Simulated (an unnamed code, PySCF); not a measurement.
System: CHF₃, charge 0, singlet. CHF3 (fluoroform, SMILES FC(F)F).
B3LYP-D3(BJ)/def2-TZVP minimum from the unnamed code:
```xyz
5

C      0.0005     0.0013     0.3394
H      0.0023     0.0053     1.4297
F      0.0060     1.2554    -0.1331
F      1.0843    -0.6338    -0.1277
F     -1.0909    -0.6231    -0.1243
```
Charge 0, spin multiplicity 1.

Total energies in hartree (unnamed code). Radicals and triplets start from unrestricted determinants; spin-orbit coupling is neglected. Correlated methods leave the cores frozen. No relativity. Where a partner has so few electrons that a lower coupled-cluster level is exact, that level stands in.

| species | HF/cc-pVTZ | CCSD(T)/cc-pVTZ | HF/cc-pVQZ | CCSD(T)/cc-pVQZ | CCSD(T)/cc-pVDZ | CCSDT(Q)/cc-pVDZ |
|---|---|---|---|---|---|---|
| 1: CHF3 (SMILES FC(F)F) | -336.90522 | -337.85191 | -336.93258 | -337.95980 | -337.50634 | -337.50830 |
| 2: C (triplet) | -37.69157 | -37.78076 | -37.69331 | -37.78654 | -37.76038 | -37.76071 |
| 3: H (doublet) | -0.49981 | -0.49981 | -0.49995 | -0.49995 | -0.49928 | -0.49928 |
| 4: F (doublet) | -99.40552 | -99.62036 | -99.41377 | -99.65026 | -99.52757 | -99.52776 |

**Question.** Work out the enthalpy of formation at 298 K (by atomisation, with ideal-gas terms from PySCF's Hessian at B3LYP-D3(BJ)/def2-TZVP and the atoms' measured values of the G2/97 table; no spin-orbit terms) in kcal/mol: take Hartree-Fock from cc-pVQZ, extrapolate the CCSD(T) correlation energy as X^-3 (X = 3, 4), and add CCSDT(Q) - CCSD(T) in cc-pVDZ. The further terms named in the bracket sum to +0.46392 hartree. 1 hartree = 627.51 kcal/mol.

**Answer.** 
Species 1: correlation (64·(-1.02722) - 27·(-0.94669))/37 = -1.08599; step -0.00196; E1 = -336.93258 + (-1.08599) + (-0.00196) = -338.02053
Species 2: correlation (64·(-0.09323) - 27·(-0.08919))/37 = -0.09618; step -0.00033; E2 = -37.69331 + (-0.09618) + (-0.00033) = -37.78982
Species 3: correlation (64·(0.00000) - 27·(0.00000))/37 = 0.00000; step +0.00000; E3 = -0.49995 + (0.00000) + (+0.00000) = -0.49995
Species 4: correlation (64·(-0.23649) - 27·(-0.21484))/37 = -0.25229; step -0.00019; E4 = -99.41377 + (-0.25229) + (-0.00019) = -99.66625
+1·E1 -1·E2 -1·E3 -3·E4 +0.46392 = -0.26809 hartree = -168.2 kcal/mol. Measured: -166.3 kcal/mol, -695.9 kJ/mol (Active Thermochemical Tables 1.112 (ions: stationary electron), as tabulated in the package chemicals); atomic spin-orbit terms, which the calculations lack, would raise the computed values. The composite differs from it by -1.9 kcal/mol; core, relativistic and spin-orbit terms are not in it.
